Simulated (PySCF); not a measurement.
Donors bound to Al(CH3)3. All species are isolated molecules in the gas phase. One relaxed conformer stands for each flexible species; it need not be the lowest. Strings in code marks are SMILES.

Method: B3LYP-D3(BJ)/def2-TZVP // PBE0-D3(BJ)/def2-SVP in PySCF. All candidates: neutral, multiplicity 1. B3LYP has the VWN-RPA correlation part, as in Gaussian. Delta-SCF ions had no search for a lower state. Excitations are Tamm–Dancoff values on a coarser integration grid. The basis has no diffuse functions, so Rydberg states are missing or too high.

| Item | Result |
|---|---|
| HOMO–LUMO gap | 6.72 eV |
| vertical ionisation energy (Delta-SCF) | 8.62 eV |
| T1 excitation (TDA) | 4.88 eV |

### Question
Which member has these values?
A) `CSC`
B) [Al(CH3)3(O(CH3)2)]
C) [Al(CH3)3(H2S)]
D) `[CH3][Al]([CH3])[CH3]`

### Answer
A, `CSC`. The others give `[CH3][Al]([CH3])[CH3]`: 6.73 eV, 9.53 eV, 5.27 eV; [Al(CH3)3(H2S)]: 6.15 eV, 8.96 eV, 5.28 eV; [Al(CH3)3(O(CH3)2)]: 6.83 eV, 8.62 eV, 5.91 eV
